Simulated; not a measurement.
Input file:

```yaml
crystal:
  periodic: [false, false, false]
  atoms:
    - {symbol: Ti, position_ang: [0.000000, -0.007338, 0.700831]}
    - {symbol: C, position_ang: [0.000000, -0.683643, -1.242411]}
    - {symbol: O, position_ang: [0.000000, 0.535162, -1.164071]}
basis:
  gaussian: {orbitals: def2-SVP}
magnetization: {spin_polarized: false, initial_magnetization: 2}
correlation: {method: bccd_t, electrons: outside_noble_gas}
scf: {lower_state_search: off}
```

```sh
$ dft run in.yaml --threads 1 --pin off --events-out ev --progress --plain --max-ram 2393MiB
```

Log:

```
these checks for a lower state are left out or cut short: stability, starts, cluster_reference, orbital_swaps, neighbouring_geometries, increment
624 factors; integrals over basis functions are off by at most 9.7e-4 eV
mean field evaluation 1: about -26129.7091 eV, gradient 5.0e1 eV
mean field evaluation 2: about -26129.8141 eV, gradient 5.0e1 eV
mean field evaluation 4: about -26138.1132 eV, gradient 4.6e1 eV
mean field evaluation 8: about -26145.2444 eV, gradient 1.4e0 eV
mean field evaluation 16: about -26145.3968 eV, gradient 4.4e-1 eV
mean field evaluation 32: about -26145.4982 eV, gradient 2.2e-5 eV
mean field -26145.49816681 eV, -960.8293355751 hartree, gradient 2.6e-6 eV, S^2 2.000000; 0 other end points of the search recorded, 0 dependent functions left out
11 core orbitals not correlated: weight in the atoms' cores, before any rotation towards them, 0.970 or more for the frozen orbitals, at most 0.028 for the correlated occupied ones
reference -26145.49816681 eV, -960.8293355751 hartree; 8, 6 occupied and 40, 42 virtual orbitals, 624 factors
second order -9.82899088 eV of doubles, -0.04322204 eV of singles
cycle   1  -9.81428129 eV  change    6.1e-2 eV  update   1.4e-1
cycle   2  -10.27844516 eV  change   -4.6e-1 eV  update   7.6e-2
cycle   3  -10.49432625 eV  change   -2.2e-1 eV  update   5.8e-2
cycle   4  -10.50431462 eV  change   -1.0e-2 eV  update   4.5e-2
...
cycle  30  -10.65019856 eV  change   -4.6e-5 eV  update   7.7e-5
cycle  31  -10.65016443 eV  change    3.4e-5 eV  update   5.8e-5
cycle  32  -10.65017391 eV  change   -9.5e-6 eV  update   4.6e-5
cycle  33  -10.65016455 eV  change    9.4e-6 eV  update   3.7e-5
cycle  34  -10.65015453 eV  change    1.0e-5 eV  update   3.0e-5
cycle  35  -10.65017115 eV  change   -1.7e-5 eV  update   2.1e-5
cycle  36  -10.65017568 eV  change   -4.5e-6 eV  update   1.6e-5
cycle  37  -10.65017082 eV  change    4.9e-6 eV  update   1.2e-5
cycle  38  -10.65017462 eV  change   -3.8e-6 eV  update   8.6e-6
cycle  39  -10.65017431 eV  change    3.1e-7 eV  update   5.7e-6
perturbative correction -0.54763569 eV, -0.0201252404 hartree
Total energy: -26156.69597680 eV, -961.2408475023 hartree
Checks for a lower state left out: stability, starts, cluster_reference, orbital_swaps, neighbouring_geometries, increment
```

Ran on 1 thread of Arm Neoverse V2, shared host: 3.4 s wall, 0.2 GiB peak host memory.
